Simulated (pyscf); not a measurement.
`[OH][Ti]([OH])([OH])[F]` + `[FH]` → `[OH][Ti]([OH])([F])[F]` + `[OH2]`, a four-centre exchange (singlet surface; O–Ti, F–H broken, F–Ti, H–O formed). Single points on ωB97X-D3(BJ)/def2-SVP structures (PySCF, gas phase). Energies in kcal/mol from the separated reactants.

Small-basis levels: PySCF, no dispersion term, spherical d functions. 

Task: In single points HF/3-21G puts the saddle at -17.2 kcal/mol and the reaction energy at -11.0 kcal/mol. Should these be trusted to within a few kcal/mol? Compare with ωB97M-D3(BJ)/def2-TZVP.

Result: ωB97M-D3(BJ)/def2-TZVP gives ΔE‡ = -4.0 kcal/mol and ΔE = -11.5 kcal/mol. HF/3-21G lies 13.2 kcal/mol under it in the barrier and 0.6 kcal/mol over it in the reaction energy, so on this step it does not hold to within 3.0 kcal/mol. ωB97M-D3(BJ)/def2-TZVP has limits of its own. On the reactant side the descent ends in a bound adduct, 9.2 kcal/mol under the separated species and 4.5 kcal/mol under the saddle at ωB97X-D3(BJ)/def2-TZVP. On the product side the descent ends in an adduct with a O–Ti contact (not fully relaxed), 11.8 kcal/mol under the separated species and 18.4 kcal/mol under the saddle at ωB97X-D3(BJ)/def2-TZVP. At ωB97M-D3(BJ) the saddle lies under the separated reactants, which points to a path from their complex (located at ωB97X-D3(BJ) alone). What is counted as broken (O–Ti) persists as a longer contact in the product adduct; parting that adduct is a step of its own. One saddle was located; it need not be the lowest between these sides.
